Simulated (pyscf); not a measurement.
**Routes from H₃Si–SiH₂–Cl + H atom (H•)**

Candidate steps break at most two bonds and form at most two. Each was searched with GFN2-xTB (tblite) first. Single points on ωB97X-D3(BJ)/def2-SVP structures (PySCF, gas phase). Energies: ωB97M-D3(BJ)/def2-TZVP, kcal/mol, from the separated reactants, doublet surface; ΔG‡ with ideal gas, 1 atm, RRHO with modes under 100 cm⁻¹ raised to 100, one conformer, R ln 2 for chiral ones without a mode under 150 cm⁻¹.

```tsv
products	type	ΔE‡	ΔE	ΔG‡ 298 K	ΔG‡ 900 K	ν‡ (cm⁻¹)
•H₂Si–Cl + SiH₄	substitution at Si	1.5	-18.1	8.4	22.9	518i
H₃Si–SiH•–Cl + H₂	hydrogen abstraction	4.0	-15.2	8.8	21.5	902i
```

Row 1: On the product side the descent ends in an adduct with a Si–Si contact, 9.3 kcal/mol over the separated species and 5.0 kcal/mol under the saddle at ωB97X-D3(BJ)/def2-TZVP. 

Plain bond fissions and candidates not yet searched are not listed, and one of them may be faster. Each barrier is that of the saddle found; lower ones may exist.
